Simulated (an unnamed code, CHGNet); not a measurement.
## 1T (CdI2-type) TaS2 (undistorted form, which takes a superstructure on cooling): properties by level of theory

```csv
level (code),equilibrium lattice constant a (Å),lattice parameter c (Å)
CHGNet 0.3.0,3.382,6.497
PBEsol+SOC (unnamed code),3.318,5.940
HSE06 (unnamed code),3.357,6.617
```

Caveats: the cell comes from a level without a dispersion term, which matters for the spacing of layers, chains or molecules (PBEsol+SOC, HSE06, and CHGNet through its PBE and PBE+U training data). The unnamed code's density-functional and Hartree–Fock values are scalar-relativistic unless marked +SOC, with PAW data made under PBE.

The computed numbers hold no vibrational or temperature effects.

The unnamed code is a first-principles code.
